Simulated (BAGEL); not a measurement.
**triplet C3H4N2 at 5 levels**

We compute a comparison of 5 runs (UHF/STO-3G, UHF/3-21G, ROHF/6-31G*, ROHF/def2-SVP, UHF/def2-SVP) of triplet C3H4N2. 

The results are computed with BAGEL 1.2.2.

12 further runs of the same task are left out: 12 set aside as unsound or not needed.

## (1) Starting point

The species is C3H4N2 (9 atoms), meant as a triplet with charge 0. As SMILES of the parent species, `[H]/N=C/CC#N`. The coordinates come from a GFN2-xTB relaxation. This is one conformer, not always the lowest. That shape belongs to the parent species and isn't relaxed for this state.

Bond lengths: N1–C2 1.142 Å, C2–C3 1.442 Å, C3–C4 1.503 Å, C4–N5 1.250 Å, C3–H6 1.093 Å, C3–H7 1.095 Å, C4–H8 1.099 Å, N5–H9 1.017 Å. Some angles: N1–C2–C3 179.3°, C2–C3–C4 110.3°, C3–C4–N5 119.2°, C2–C3–H6 109.7°, C2–C3–H7 108.3°, C4–C3–H6 109.3°, C4–C3–H7 109.6°, C3–C4–H8 114.8°, N5–C4–H8 126.0°, C4–N5–H9 116.3°.

## (2) The energy at UHF/STO-3G (density fitting with qzvpp-jkfit) (run 1)

Contents of job.json:

```json
{ "bagel" : [

{
  "title" : "molecule",
  "basis" : "sto-3g",
  "df_basis" : "qzvpp-jkfit",
  "angstrom" : true,
  "geometry" : [
    { "atom" : "N", "xyz" : [      -1.174250,       2.029710,       1.394490 ] },
    { "atom" : "C", "xyz" : [      -0.486960,       1.173630,       1.079240 ] },
    { "atom" : "C", "xyz" : [       0.365820,       0.082590,       0.678420 ] },
    { "atom" : "C", "xyz" : [      -0.139100,      -0.533490,      -0.595880 ] },
    { "atom" : "N", "xyz" : [       0.628670,      -0.615020,      -1.579120 ] },
    { "atom" : "H", "xyz" : [       1.384080,       0.448160,       0.524920 ] },
    { "atom" : "H", "xyz" : [       0.361360,      -0.668230,       1.475770 ] },
    { "atom" : "H", "xyz" : [      -1.182750,      -0.874730,      -0.560750 ] },
    { "atom" : "H", "xyz" : [       0.243130,      -1.042610,      -2.417100 ] }
  ]
},

{ "title" : "uhf", "nopen" : 2 },

{ "title" : "print", "file" : "orbitals.molden", "orbitals" : true }

]}
```

Launch:

```bash
$ BAGEL_NUM_THREADS=1 BAGEL job.json > job.out
```

Standard output:

```text
* using 1 threads per process

  ===============================================================
  ===============================================================

  *** Geometry ***

  { "atom" : "N", "xyz" : [     -2.219011,      3.835596,      2.635204 ] },
  { "atom" : "C", "xyz" : [     -0.920221,      2.217839,      2.039468 ] },
  { "atom" : "C", "xyz" : [      0.691300,      0.156072,      1.282028 ] },
[... 5 lines of this table left out ...]
  { "atom" : "H", "xyz" : [      0.459449,     -1.970247,     -4.567657 ] },

  Number of auxiliary basis functions:      451

  Since a DF basis is specified, we compute 2- and 3-index integrals:
    o Being stored without compression. Storage requirement is 0.003 GB

  Number of basis functions:       29
  Number of electrons      :       36

    * METHOD: MOLECULE                             0.14

  *** Open-shell HF ***

  === Nuclear Repulsion ===
   142.1437217731

      * DIIS with orbital gradients will be used.

  === UHF iteration (sto-3g) ===
      0       -221.56990802          0.05306904           0.03
      1       -221.68617755          0.04706834           0.03
      2       -221.73302298          0.04003291           0.03
[... 34 lines of this table left out ...]
     37       -221.81133102          0.00000001           0.03
    * SCF iteration converged.

    * S^2 (UHF) is 2.0088

    * Permanent dipole moment:
           (   -0.611052,     1.132940,     0.826223) a.u.

    * METHOD: UHF                                  1.31

    * METHOD: PRINT                                0.00

  ===============================================================
```

Run time: 1.6 s. Hardware: 1 thread of Arm Neoverse V2, shared host.

## (3) The energy at UHF/3-21G (density fitting with qzvpp-jkfit) (run 2)

Contents of input.json:

```json
{ "bagel": [

{
  "title": "molecule",
  "basis": "3-21g",
  "df_basis": "qzvpp-jkfit",
  "angstrom": true,
  "geometry": [
    { "atom": "N", "xyz": [      -1.174250,       2.029710,       1.394490 ] },
    { "atom": "C", "xyz": [      -0.486960,       1.173630,       1.079240 ] },
    { "atom": "C", "xyz": [       0.365820,       0.082590,       0.678420 ] },
    { "atom": "C", "xyz": [      -0.139100,      -0.533490,      -0.595880 ] },
    { "atom": "N", "xyz": [       0.628670,      -0.615020,      -1.579120 ] },
    { "atom": "H", "xyz": [       1.384080,       0.448160,       0.524920 ] },
    { "atom": "H", "xyz": [       0.361360,      -0.668230,       1.475770 ] },
    { "atom": "H", "xyz": [      -1.182750,      -0.874730,      -0.560750 ] },
    { "atom": "H", "xyz": [       0.243130,      -1.042610,      -2.417100 ] }
  ]
},

{ "title": "uhf", "nopen": 2 },

{ "title": "print", "file": "orbitals.molden", "orbitals": true }

]}
```

Launch:

```bash
$ BAGEL_NUM_THREADS=1 BAGEL input.json > input.out
```

Standard output:

```text
* using 1 threads per process

  ===============================================================
  ===============================================================

  *** Geometry ***

  { "atom" : "N", "xyz" : [     -2.219011,      3.835596,      2.635204 ] },
  { "atom" : "C", "xyz" : [     -0.920221,      2.217839,      2.039468 ] },
  { "atom" : "C", "xyz" : [      0.691300,      0.156072,      1.282028 ] },
[... 5 lines of this table left out ...]
  { "atom" : "H", "xyz" : [      0.459449,     -1.970247,     -4.567657 ] },

  Number of auxiliary basis functions:      451

  Since a DF basis is specified, we compute 2- and 3-index integrals:
    o Being stored without compression. Storage requirement is 0.010 GB

  Number of basis functions:       53
  Number of electrons      :       36

    * METHOD: MOLECULE                             0.15

  *** Open-shell HF ***

  === Nuclear Repulsion ===
   142.1437217731

      * DIIS with orbital gradients will be used.

  === UHF iteration (3-21g) ===
      0       -223.13860169          0.05390256           0.07
      1       -223.26732798          0.04698302           0.07
      2       -223.30458602          0.04278325           0.07
[... 29 lines of this table left out ...]
     32       -223.40214123          0.00000001           0.07
    * SCF iteration converged.

    * S^2 (UHF) is 2.0112

    * Permanent dipole moment:
           (   -0.711474,     1.405955,     0.952024) a.u.

    * METHOD: UHF                                  2.30

    * METHOD: PRINT                                0.01

  ===============================================================
```

Wall time 2.6 s (1 thread of Arm Neoverse V2, shared host).

Runs 3 to 4 aren't shown in full; the table further down has their settings and results.

## (4) A single-point energy at UHF/def2-SVP (density fitting with qzvpp-jkfit) (run 5)

Contents of job.json:

```json
{ "bagel": [

{
  "title": "molecule",
  "basis": "svp",
  "df_basis": "qzvpp-jkfit",
  "angstrom": "true",
  "geometry": [
    { "atom": "N", "xyz": [   -1.174250,    2.029710,    1.394490 ] },
    { "atom": "C", "xyz": [   -0.486960,    1.173630,    1.079240 ] },
    { "atom": "C", "xyz": [    0.365820,    0.082590,    0.678420 ] },
    { "atom": "C", "xyz": [   -0.139100,   -0.533490,   -0.595880 ] },
    { "atom": "N", "xyz": [    0.628670,   -0.615020,   -1.579120 ] },
    { "atom": "H", "xyz": [    1.384080,    0.448160,    0.524920 ] },
    { "atom": "H", "xyz": [    0.361360,   -0.668230,    1.475770 ] },
    { "atom": "H", "xyz": [   -1.182750,   -0.874730,   -0.560750 ] },
    { "atom": "H", "xyz": [    0.243130,   -1.042610,   -2.417100 ] }
  ]
},
{ "title": "uhf", "nopen": 2 },
{ "title": "print", "file": "orbitals.molden", "orbitals": "true" }

]}
```

Launch:

```bash
$ BAGEL_NUM_THREADS=1 BAGEL job.json > job.out
```

Standard output:

```text
* using 1 threads per process

  ===============================================================
  ===============================================================

  *** Geometry ***

  { "atom" : "N", "xyz" : [     -2.219011,      3.835596,      2.635204 ] },
  { "atom" : "C", "xyz" : [     -0.920221,      2.217839,      2.039468 ] },
  { "atom" : "C", "xyz" : [      0.691300,      0.156072,      1.282028 ] },
[... 5 lines of this table left out ...]
  { "atom" : "H", "xyz" : [      0.459449,     -1.970247,     -4.567657 ] },

  Number of auxiliary basis functions:      451

  Since a DF basis is specified, we compute 2- and 3-index integrals:
    o Being stored without compression. Storage requirement is 0.029 GB

  Number of basis functions:       90
  Number of electrons      :       36

    * METHOD: MOLECULE                             0.20

  *** Open-shell HF ***

  === Nuclear Repulsion ===
   142.1437217731

      * DIIS with orbital gradients will be used.

  === UHF iteration (svp) ===
      0       -224.22260337          0.03141938           0.13
      1       -224.38145340          0.02491611           0.13
      2       -224.42077248          0.02051849           0.13
[... 37 lines of this table left out ...]
     40       -224.48806187          0.00000001           0.13
    * SCF iteration converged.

    * S^2 (UHF) is 2.0162

    * Permanent dipole moment:
           (   -0.807925,     1.431695,     0.979574) a.u.

    * METHOD: UHF                                  5.39

    * METHOD: PRINT                                0.01

  ===============================================================
```

It took 6 s on 1 thread of Arm Neoverse V2, shared host; peak memory 0.11 GiB.

## (5) All runs side by side

| run | level | energy (Eh) | dipole moment (D) | ⟨S²⟩ | wall time |
| --- | --- | --- | --- | --- | --- |
| 1 | UHF/STO-3G (density fitting with qzvpp-jkfit) | -221.811331 | 3.89 | 2.009 | 1.6 s |
| 2 | UHF/3-21G (density fitting with qzvpp-jkfit) | -223.402141 | 4.68 | 2.011 | 2.6 s |
| 3 | ROHF/6-31G* (density fitting with qzvpp-jkfit, spherical functions) | -224.646862 | 4.83 | 2.000 | 3.9 s |
| 4 | ROHF/def2-SVP (density fitting with qzvpp-jkfit) | -224.479918 | 4.84 | 2.000 | 5.4 s |
| 5 | UHF/def2-SVP (density fitting with qzvpp-jkfit) | -224.488062 | 4.86 | 2.016 | 6 s |

## (6) Summary of results

| quantity | value |
| --- | --- |
| run 5: total energy | -224.48806 Eh |
| run 5: dipole moment | 4.86 D |
| run 5: ⟨S²⟩ | 2.016 |

What this shows: The dipole moment (its size) runs from 3.89 D (UHF/STO-3G) to 4.86 D (UHF/def2-SVP). In run 1 the basis is minimal, so the values are rough. All runs together took 20 s, the longest 6 s.
